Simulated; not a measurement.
# Energy of rutile TiO2 less that of anatase TiO2 (metastable phase), by level of theory

No measured value is used here.

```csv
level (code),value (meV/atom)
LDA,12
PBE,___
PBEsol,___
PBE-D3(BJ),9
rVV10,4
r²SCAN-D4,8
r²SCAN+rVV10,2
HSE06,___
PBE0,29
```

Problem. Some entries are withheld; supply them.

Solution. 
- PBE, value (meV/atom): 33
- PBEsol, value (meV/atom): 21
- HSE06, value (meV/atom): 31

Values are at the level's own equilibrium cell; PBE0 at the r²SCAN cell. The program's density-functional and Hartree–Fock values are scalar-relativistic unless marked +SOC, with PAW data made under PBE.
